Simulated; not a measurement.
Input file:

```yaml
crystal:
  periodic: [false, false, false]
  atoms:
    - {symbol: Si, position_ang: [0.000000, 0.000000, 0.000000]}
    - {symbol: As, position_ang: [0.000000, 0.000000, 2.621000]}
basis:
  gaussian: {orbitals: cc-pVDZ}
total_charge: 1
correlation: {method: fic_mrcisd_q, electrons: outside_noble_gas, active_space: {window: {electrons: 2, orbitals: 2}}}
```

```sh
$ dft run in.yaml --threads 1 --pin off --events-out ev --progress --plain --max-ram 2393MiB
```

Log:

```
514 factors; integrals over basis functions are off by at most 1.2e-3 eV
mean field evaluation 1: about -68645.6268 eV, gradient 1.2e1 eV
mean field evaluation 2: about -68645.6280 eV, gradient 1.2e1 eV
mean field evaluation 4: about -68646.4644 eV, gradient 1.2e0 eV
mean field evaluation 8: about -68646.4871 eV, gradient 1.1e-3 eV
mean field evaluation 16: about -68639.2808 eV, gradient 1.3e1 eV
mean field evaluation 32: about -68643.7390 eV, gradient 6.1e-6 eV
mean field evaluation 64: about -68646.4870 eV, gradient 3.2e-2 eV
mean field evaluation 96: about -68644.3367 eV, gradient 2.7e0 eV
mean field -68646.48696183 eV, -2522.7118655872 hartree, gradient 1.2e-6 eV, S^2 0.000000; 5 other end points of the search recorded, 0 dependent functions left out; unrestricted orbitals would lower it
reference -68646.48696183 eV, -2522.7118655872 hartree; 23, 23 occupied and 22, 22 virtual orbitals, 514 factors
state -68647.08980326 eV, -2522.7340196010 hartree
contracted CI cycle   1: correlation 0.00000000 eV, 0.0000000000 hartree, residual 1.22e1 eV
contracted CI cycle   2: correlation -3.86794074 eV, -0.1421442003 hartree, residual 2.39e0 eV
...
contracted CI cycle   8: correlation -4.12244244 eV, -0.1514969653 hartree, residual 8.14e-2 eV
contracted CI cycle   9: correlation -4.12270797 eV, -0.1515067233 hartree, residual 4.36e-2 eV
contracted CI cycle  10: correlation -4.12277970 eV, -0.1515093596 hartree, residual 2.26e-2 eV
contracted CI cycle  11: correlation -4.12279913 eV, -0.1515100735 hartree, residual 1.12e-2 eV
contracted CI cycle  12: correlation -4.12280405 eV, -0.1515102542 hartree, residual 5.85e-3 eV
contracted CI cycle  13: correlation -4.12280560 eV, -0.1515103114 hartree, residual 3.77e-3 eV
contracted CI cycle  14: correlation -4.12280611 eV, -0.1515103300 hartree, residual 1.84e-3 eV
contracted CI cycle  15: correlation -4.12280621 eV, -0.1515103337 hartree, residual 7.48e-4 eV
contracted CI cycle  16: correlation -4.12280623 eV, -0.1515103343 hartree, residual 2.76e-4 eV
contracted CI cycle  17: correlation -4.12280623 eV, -0.1515103344 hartree, residual 1.09e-4 eV
state -68646.90377234 eV, -2522.7271830907 hartree; corrected -68651.70440882 eV, -2522.9036032275 hartree
state -68646.94351570 eV, -2522.7286436324 hartree; corrected -68651.84281191 eV, -2522.9086894472 hartree
the orbitals are reached from a further start. From the first start the search ends at -68647.08978794 eV, -2522.7340190382 hartree
WARN: the results are in doubt because another end's mean lies 0.146 eV lower, and its corrected mean 0.142 eV higher
Total energy: -68651.84281191 eV, -2522.9086894472 hartree
In doubt: another end's mean lies 0.146 eV lower, and its corrected mean 0.142 eV higher
```

Ran on 1 thread of Arm Neoverse V2, shared host: 4 s wall, 0.17 GiB peak host memory.
